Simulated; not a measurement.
Process, species as SMILES: CC=O → O=CC as doublet, charge +1 + e-

Wanted: adiabatic ionisation energy (0 K, with zero-point energies), in eV. Terms: non-relativistic; no spin-orbit coupling; 6-311+G** with 5d; UHF or UKS for open shells; no dispersion term unless named. First-principles rows: single points at B3LYP-D3(BJ) geometries, with unscaled harmonic terms from B3LYP/6-31G* at its own minima. The spin state of an ion or metal species was assumed, not searched.

```json
[
 {"species": "CC=O", "coefficient": "-1", "E at B3LYP/6-311+G**, Eh": "-153.88212", "E at B3LYP/def2-TZVPD, Eh": "-153.89956", "zero-point energy, kcal/mol": "35.02"},
 {"species": "CC=O as doublet, charge +1", "coefficient": "+1", "E at B3LYP/6-311+G**, Eh": "-153.50827", "E at B3LYP/def2-TZVPD, Eh": "-153.52707", "zero-point energy, kcal/mol": "33.49"}
]
```

 1 Eh = 27.2114 eV and 1 eV = 23.0605 kcal/mol.

Problem. Work the quantity out at each level.

Solution. 
- B3LYP/6-311+G**: the sum of coefficient times E is 0.37385 Eh, or 10.173 eV; the thermal terms add -0.066. Result: 10.11 eV.
- B3LYP/def2-TZVPD: the sum of coefficient times E is 0.37249 Eh, or 10.136 eV; the thermal terms add -0.066. Result: 10.07 eV.
